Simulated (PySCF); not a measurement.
Input of a run (PBE0-D3(BJ)/def2-SVP geometry optimisation, gas phase (PySCF 2.14.0)), started from GFN2-xTB:
```
{"job": {"xc": "PBE0", "basis": "def2-SVP", "d3": "d3bj", "grid": 1, "kind": "geom"}, "charge": 0, "multiplicity": 1}
C      1.916322    -0.578485     1.397203
C      0.920002    -0.928808     0.606308
C      0.071092    -0.014891    -0.236983
C      0.525888     1.443844    -0.222398
C     -1.345868    -0.113679     0.260176
C     -2.355041    -0.606674    -0.431592
H      2.457016    -1.310524     1.973593
H      2.247029     0.440029     1.504094
H      0.629857    -1.970626     0.538033
H      0.105113    -0.386057    -1.268749
H     -0.115913     2.035087    -0.872436
H      0.464732     1.854445     0.782570
H      1.550472     1.528300    -0.576856
H     -1.497115     0.253906     1.267003
H     -2.228137    -0.980892    -1.434957
H     -3.353048    -0.656030    -0.028936
```

Output (energies in Eh, forces in Eh/bohr):
```
step   0  E = -234.15701142  max force = 0.013618
step   1  E = -234.15912296  max force = 0.002622
step   2  E = -234.15911824  max force = 0.001550
step   3  E = -234.15914103  max force = 0.000536
step   4  E = -234.15914324  max force = 0.000151
optimisation converged
```

**Question.** Summarise the run.

**Answer.** The energy falls by 1.3 kcal/mol over 5 energy and gradient evaluations, the largest force component goes from 0.0136 to 1.5e-04 Eh/bohr, and the atoms move by 0.029 Å rms after alignment. Among the bonds, C1–H7, C1–H8, C5–H14, C6–H15 and C6–H16 change most and about equally (+0.016 to +0.017 Å). Bonds longer at the end by more than 0.005 Å: 12 of 15; shorter: 0. The energy rose by more than 1e-6 Eh at step 2. The first step brought 99 % of the lowering.

**Question.** What are the final bond lengths?

**Answer.** C1=C2 1.334 Å, C2–C3 1.508 Å, C3–C4 1.524 Å, C3–C5 1.507 Å, C5=C6 1.333 Å, C1–H7 1.093 Å, C1–H8 1.093 Å, C2–H9 1.097 Å, C3–H10 1.106 Å, C4–H11 1.100 Å, C4–H12 1.102 Å, C4–H13 1.101 Å, C5–H14 1.098 Å, C6–H15 1.095 Å, C6–H16 1.093 Å. Numbering counts from 1 in the input's order; the species is 3-methyl-1,4-pentadiene, `C=CC(C)C=C`.

The run used 134 basis functions and 32 SCF cycles in all.

Stationary, but not proved a minimum. One conformer, not necessarily the lowest.

Shape of the structure used: `[CH2:1]=[CH:2][CH:3]([CH3:4])[CH:5]=[CH2:6]`: C1–C2–C3–C4 6°, C2–C3–C5–C6 -113°.

Time and hardware: the PBE0-D3(BJ)/def2-SVP geometry optimisation behind this (16 atoms in its input) took 30 s on one thread (processor not recorded).
